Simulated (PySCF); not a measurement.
Compound: ethynylcyclobutane, C6H8.
SMILES with atom numbers: `[CH:1]#[C:2][CH:3]1[CH2:4][CH2:5][CH2:6]1` (hydrogens: H7 on C1; H8 on C3; H9, H10 on C4; H11, H12 on C5; H13, H14 on C6)

The same species was optimised twice, with GFN2-xTB and with PBE0-D3(BJ)/def2-SVP (PySCF), and the same property calculations (PySCF, gas phase) were run on both structures.

```tsv
coordinate	GFN2-xTB	PBE0-D3(BJ)/def2-SVP	change
C1≡C2 (Å)	1.197	1.212	+0.015
C2–C3 (Å)	1.441	1.450	+0.009
C3–C6 (Å)	1.546	1.551	+0.005
C3–C4 (Å)	1.546	1.551	+0.005
C5–C6 (Å)	1.535	1.540	+0.005
C4–C5 (Å)	1.535	1.539	+0.004
C2–C3–C6 (°)	116.2	119.7	+3.5
C2–C3–C4 (°)	116.3	119.6	+3.3
C4–C3–C6 (°)	89.0	87.8	-1.2
C1–C2–C3 (°)	177.8	179.0	+1.2
C4–C5–C6 (°)	89.8	88.6	-1.2
C3–C6–C5 (°)	89.5	88.4	-1.1
C3–C4–C5 (°)	89.5	88.4	-1.1
```

Rotational constants: A = 9250, B = 2446, C = 2179 MHz (GFN2-xTB) against A = 9890, B = 2329, C = 2064 MHz (PBE0-D3(BJ)/def2-SVP). Point groups within 0.08 Å: Cs and Cs. Atoms that the bonding makes alike are paired by their places after alignment.

On the GFN2-xTB structure: HOMO (eV) -7.55 [PBE0/pcSseg-1]; LUMO (eV) 1.07 [PBE0/pcSseg-1]; dipole (D) 0.87 [PBE0/pcSseg-1]; GIAO shielding of C1 (ppm) 110.0 [PBE0/pcSseg-1]; GIAO shielding of C2 (ppm) 93.0 [PBE0/pcSseg-1]; GIAO shielding of C3 (ppm) 163.3 [PBE0/pcSseg-1]; GIAO shielding of C4/C6 (mean) (ppm) 157.0 [PBE0/pcSseg-1]; GIAO shielding of C5 (ppm) 169.0 [PBE0/pcSseg-1].

Question: What do these properties become on the PBE0-D3(BJ)/def2-SVP structure?

Answer: 
```json
{"property": "HOMO (eV)", "level": "PBE0/pcSseg-1", "on GFN2-xTB": "-7.55", "on PBE0-D3(BJ)/def2-SVP": "-7.55", "change": "0.00"}
{"property": "LUMO (eV)", "level": "PBE0/pcSseg-1", "on GFN2-xTB": "1.07", "on PBE0-D3(BJ)/def2-SVP": "1.03", "change": "-0.04"}
{"property": "dipole (D)", "level": "PBE0/pcSseg-1", "on GFN2-xTB": "0.87", "on PBE0-D3(BJ)/def2-SVP": "0.82", "change": "-0.05"}
{"property": "energy, GFN2-xTB geometry as zero (kcal/mol)", "level": "PBE0/pcSseg-1", "on GFN2-xTB": "0.0", "on PBE0-D3(BJ)/def2-SVP": "-1.1", "change": "-1.1"}
{"property": "GIAO shielding of C1 (ppm)", "level": "PBE0/pcSseg-1", "on GFN2-xTB": "110.0", "on PBE0-D3(BJ)/def2-SVP": "108.9", "change": "-1.1"}
{"property": "GIAO shielding of C2 (ppm)", "level": "PBE0/pcSseg-1", "on GFN2-xTB": "93.0", "on PBE0-D3(BJ)/def2-SVP": "94.1", "change": "+1.1"}
{"property": "GIAO shielding of C3 (ppm)", "level": "PBE0/pcSseg-1", "on GFN2-xTB": "163.3", "on PBE0-D3(BJ)/def2-SVP": "158.2", "change": "-5.1"}
{"property": "GIAO shielding of C4/C6 (mean) (ppm)", "level": "PBE0/pcSseg-1", "on GFN2-xTB": "157.0", "on PBE0-D3(BJ)/def2-SVP": "152.4", "change": "-4.6"}
{"property": "GIAO shielding of C5 (ppm)", "level": "PBE0/pcSseg-1", "on GFN2-xTB": "169.0", "on PBE0-D3(BJ)/def2-SVP": "164.0", "change": "-5.0"}
```

The heavy atoms differ by 0.112 Å rms after alignment (one structure mirrored). Among bonds between heavy atoms C1≡C2 changes most (+0.015 Å). Changes are differences of the printed values. Neither structure is proved a minimum here.

Wall times with 14 atoms in the input: PBE0/pcSseg-1 NMR shielding (2 runs), 14 s each; PBE0-D3(BJ)/def2-SVP geometry optimisation, 46 s. They ran on one thread (processor not recorded). Each time covers all that its run computed.
